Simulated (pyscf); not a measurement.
HO–SiH₂–O–Hf(Cl)(Cl)–Cl + hydrogen (H₂) → silanol (HO–SiH₃) + HO–Hf(Cl)(Cl)–Cl, a multi-bond step (singlet surface; Hf–O, H–H, O–Si broken, H–O, Hf–O, H–Si formed). PySCF, gas phase, ωB97X-D3(BJ)/def2-SVP geometries. Energies in kcal/mol from the separated reactants.

Small-basis levels: PySCF, no dispersion term, spherical d functions. 

**Question.** Quick HF/6-31G*+LANL2DZ single points give ΔE‡ = 56.3 kcal/mol and ΔE = +25.7 kcal/mol. What does ωB97M-D3(BJ)/def2-TZVP give, and how far is the quick result from it?

**Answer.** ωB97M-D3(BJ)/def2-TZVP gives ΔE‡ = 38.1 kcal/mol and ΔE = +25.6 kcal/mol. HF/6-31G*+LANL2DZ lies 18.2 kcal/mol over it in the barrier and 0.1 kcal/mol over it in the reaction energy, so on this step it does not hold to within 3.0 kcal/mol. ωB97M-D3(BJ)/def2-TZVP has limits of its own. On the reactant side the descent ends in a weakly bound adduct of the two reactants, 1.3 kcal/mol under the separated species and 40.5 kcal/mol under the saddle at ωB97X-D3(BJ)/def2-TZVP. On the product side the descent ends in an adduct with a Hf–O contact, 19.7 kcal/mol under the separated species and 27.3 kcal/mol under the saddle at ωB97X-D3(BJ)/def2-TZVP. What is counted as formed (Hf–O) is already present as a longer contact within the separate reactant HO–SiH₂–O–Hf(Cl)(Cl)–Cl. What is counted as broken (Hf–O) persists as a longer contact in the product adduct; parting that adduct is a step of its own. At the saddle there is also a short H–Si contact that neither side keeps. HO–SiH₂–O–Hf(Cl)(Cl)–Cl is closed into a four-membered ring by a dative Hf–O contact, which also brings Hf and Si close; its geometry keeps one small imaginary frequency (27 cm⁻¹), so it is not quite a minimum. This is the saddle that the search found; another between the same sides may lie lower. In the def2 sets elements past Kr carry core potentials, without spin-orbit coupling.
